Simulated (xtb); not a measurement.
xtb input:

```bash
xtb mol.xyz --gfn 2 --ohess tight --chrg -1 --uhf 0
```
mol.xyz:
```
13

C      0.83813411     1.99896474     0.00403936
C      0.79823145     0.50703680    -0.01533527
C     -0.55776266    -0.13733780    -0.03897285
C     -0.53975943    -1.61697676     0.03901528
H     -1.56312628    -2.05160862     0.02977334
H      0.28904354     2.40666130     0.84484167
H      0.32367468     2.42050817    -0.85344197
H     -0.04147174    -2.03474906     0.87606308
H     -0.04754943    -2.07067464    -0.89104649
H      1.37378462     0.13438585    -0.89194740
H      1.37775874     0.11831097     0.85773942
H     -1.13056463     0.27237552    -0.84351846
H     -1.09929676     0.23304573     0.88176713
```

Q: What final total energy does it print?

A: -13.22516 Eh (GFN2-xTB).
